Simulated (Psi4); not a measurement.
The Psi4 input:
```
memory 2 GB

molecule mol {
0 4
C     0.018388    1.092612    0.317932
C     0.043221   -1.098873    0.292968
C     0.863642    0.014546   -0.417822
C    -0.646975   -0.002427   -0.430534
H    -0.115419    1.126840    1.415201
H    -0.006769    2.101571   -0.114359
H    -0.089492   -1.161107    1.389138
H     0.040819   -2.098035   -0.162198
H    -1.498802   -0.004419   -1.103040
}

set {
  basis sto-3g
  reference uks
}

energy('b3lyp')
print_variables()
```

What is the computed <S^2> (Psi4 with B3LYP/STO-3G)?

3.753

Estimate the dipole moment that B3LYP/STO-3G returns for this input.

0.78 D

Predict the number of basis functions from B3LYP/STO-3G.

25

The input sets a quartet, an excited spin state of this C4H5 radical, whose ground state is a doublet. The <S^2> and dipole moment belong to the quartet solution on which the SCF converged, which isn't shown to be the lowest quartet.
